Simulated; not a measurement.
System: antifluorite Na2Se. Method: PBE0 (plane waves, PAW).

Settings: plane-wave cutoff 460 eV, 6×6×6 k mesh, Fermi–Dirac smearing 0.01 eV, scalar-relativistic PAW data made under PBE.

Energies at three volumes about the minimum:

| V (Å³/atom) | E − E_lowest (meV/atom) |
|---|---|
| 25.545 | 1.26 |
| 26.009 | 0.00 |
| 26.855 | 1.14 |

**Question.** Fit a parabola by hand: where is the minimum, what lattice constant follows, and what is the bulk modulus?

**Answer.** Slopes: (0.00 − 1.26)/(26.009 − 25.545) = -2.716 and (1.14 − 0.00)/(26.855 − 26.009) = 1.348 meV/Å³. Curvature E″ = 2 × (1.348 − (-2.716))/(26.855 − 25.545) = 6.205 meV/Å⁶. From the middle of the first interval, the slope vanishes at V0 = 25.7770 − (-2.716)/6.205 = 26.215 Å³/atom. B = V0 E″ = 26.215 × 6.205 meV/Å³ × 0.1602 GPa per meV/Å³ = 26.1 GPa. With 12 atoms in the cube, a = (12 × 26.215)^(1/3) = 6.801 Å. The full Birch–Murnaghan fit to all volumes gives V0 = 26.200 Å³/atom and B0 = 25.6 GPa.
